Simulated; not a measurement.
Basis-set extrapolation for C$_{2}$H$_{2}$ClNS (`N=C(Cl)C=S`) (PBE0-D4/def2-TZVP geometry, frozen core). Multiplicity 1, RHF reference.

|  | def2-TZVPP | def2-QZVPP |
| --- | --- | --- |
| HF | -988.403760 | -988.433063 |
| MP2 correlation | -0.872280 | -0.940567 |
| CCSD(T) correlation | -0.955570 | not run |

Energies in hartree. Use E(X) = E(∞) + A·exp(−7.88·√X) for Hartree–Fock and E(X) = E(∞) + B·X^(−2.97) for correlation, with X = 3 and 4, and add CCSD(T) minus MP2 of the smaller set to the MP2 limit.

What is the CCSD(T) energy at the basis-set limit?

HF limit: -988.433063 + (-0.029303) × 0.13774 = -988.43710. MP2 limit: -0.940567 + (-0.068287) × 0.74074 = -0.99115. Higher-order term: -0.955570 − (-0.872280) = -0.08329. Total: -989.51154 hartree, 399.6 kJ/mol below CCSD(T)/def2-TZVPP.

Wall-clock times of runs on this molecule (7 atoms): PBE0-D4/def2-TZVPP single point, 3.9 s; PBE0-D4/def2-TZVP vibrational analysis, 2.5 min. They ran on 2 threads of Arm Neoverse V1. The hosts were shared, and the program was a development build.
